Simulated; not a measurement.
## 2H MoTe2: elastic constant C13 by level of theory

No measured elastic constant is used here.

```csv
level (code),value (GPa),cell (Å³/atom)
LDA,7.38,24.96
PBE,1.63,28.00
PBE-D4,15.5,24.29
r²SCAN,5.39,27.00
```

PBE, r²SCAN: the cell comes from a level without a dispersion term, which matters for the spacing of layers, chains or molecules. PBE-D4: the dispersion coefficients are held fixed in the derivatives. Values are at the level's own relaxed cell; LDA at the measured cell, where it is under a tension of 2.3 GPa in the plane and 0.9 GPa along c. Its two off-diagonal stress–strain coefficients therefore differ (6.7 and 8.1 GPa), and the table gives their mean. Cutoffs differ between the levels. The program's density-functional and Hartree–Fock values are scalar-relativistic unless marked +SOC, with PAW data made under PBE.

The program is a first-principles code.
